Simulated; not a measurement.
Compare A (`N#CC1=CCCC1`) with its isomer B (`N#CC1C=CCC1`).

Isolated molecules relaxed with PBE0-D4/def2-TZVP; ΔE leaves out vibrations. CCSD(T)/CBS adds triple-zeta CCSD(T) − MP2 to the extrapolated MP2 energy (def2 sets, frozen cores). Functionals use def2-TZVPP. B3LYP here is the variant with VWN-RPA as its local correlation; programs differ in this.

Which isomer does CCSD(T)/CBS put lower? Give the gap. (Estimate.)

The program gave: A, by 2.9 kcal/mol.

Give E(B) − E(A) in kcal/mol with B3LYP, CCSD/def2-TZVPP, B3LYP-D4, CCSD(T)/def2-SVP, PBE-D4, CCSD(T)/def2-TZVPP, PBE0-D4. (An estimate is asked.)

The calculation gave: B3LYP 4.9, CCSD/def2-TZVPP 2.7, B3LYP-D4 4.5, CCSD(T)/def2-SVP 4.0, PBE-D4 5.2, CCSD(T)/def2-TZVPP 3.1, PBE0-D4 4.4. None reverses the order clearly.

Does the order hold for the free energy at 298.15 K (harmonic terms from PBE0-D4)? (Estimate.)

The program gave: Yes: G(B) − G(A) = +2.9 kcal/mol.

Largest T1 diagnostic: 0.012.

From PBE to PBE0 (25 % exact exchange), in def2-TZVPP and without D4, E(B) − E(A) moves by −0.9 kcal/mol. At CCSD(T), def2-SVP lies +1.1 kcal/mol from the extrapolated value and def2-TZVPP +0.2 kcal/mol.

Wall times of runs on species here (14 atoms): PBE0-D4/def2-TZVPP single point (2 runs), 3.6 to 4.1 s each; PBE0-D4/def2-TZVP vibrational analysis (2 runs), 1.7 to 2.1 min each. They ran on one NVIDIA H100 GPU, with 2 threads of AMD EPYC 7R13. The hosts and some GPUs were shared with other jobs. The program was a development build.
